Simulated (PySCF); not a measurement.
Gas-phase reaction: 2 (CH3)2SiF2 → 2 CH3SiH3 + C2F4

Method: PySCF energies plus ideal-gas RRHO corrections (1 bar). † marks an energy on the PBE0/def2-TZVP geometry and frequencies; other levels use their own. MP2 freezes the core. 6-31G* has spherical d functions here. All species are closed-shell singlets. B3LYP is the form with VWN-RPA correlation. MP2 isn't extrapolated to the basis-set limit.

```
level               ΔH°(298 K), kJ
------------------  --------------
B3LYP/6-31G*                  1003
BLYP/def2-TZVP†               1010
HF/6-31G*                     1056
HF/def2-TZVP†                    ?
MP2/def2-SVP†                    ?
PBE0/def2-QZVP†                  ?
LDA/def2-TZVP†                1039
ωB97X-V/def2-TZVP†               ?
```

Problem. What belongs in the gaps?

Solution. 
- HF/def2-TZVP†, ΔH°(298 K), kJ: 1083
- MP2/def2-SVP†, ΔH°(298 K), kJ: 1026
- PBE0/def2-QZVP†, ΔH°(298 K), kJ: 1066
- ωB97X-V/def2-TZVP†, ΔH°(298 K), kJ: 1072
